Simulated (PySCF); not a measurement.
## Deprotonation enthalpy (ΔH): calculation against experiment

Computed at ωB97X-D3(BJ)/ma-def2-TZVP // PBE0-D3(BJ)/ma-def2-SVP with PySCF (density fitting, grid level 2). ωB97X-D3(BJ) is ωB97X-V with D3(BJ) in place of VV10. Zero-point and thermal terms (298.15 K, 1 bar) come from unscaled PBE0-D3(BJ)/ma-def2-SVP harmonic frequencies, with soft modes damped to free rotors in the entropy.

```
                           molecule  computed / kJ/mol  measured / kJ/mol  difference
phosphoric acid, O=P(O)(O)O (H3O4P)               1381               1383          -2
        pyrrole, c1cc[nH]c1 (C4H5N)               1515               1504          11
     propionaldehyde, CCC=O (C3H6O)               1547               1530          17
```

Measured values: NIST Chemistry WebBook, evaluated or the median of agreeing entries. Evaluated proton affinities, basicities and acidities carry uncertainties of about 8 kJ/mol, some more. Mean signed difference 8.8 kJ/mol, mean absolute 10.0 kJ/mol, over these rows.

Task: What do calculation and experiment give for `C1=CCC=C1` (C5H6)?

Result: Computed 1495 kJ/mol, measured 1485 kJ/mol.

Run times: 4 timed runs behind this (inputs of 8 to 11 atoms) needed 3.8 to 12 min of wall time each, on one thread of various Arm Neoverse and Intel Xeon processors. The hosts were shared with other jobs.
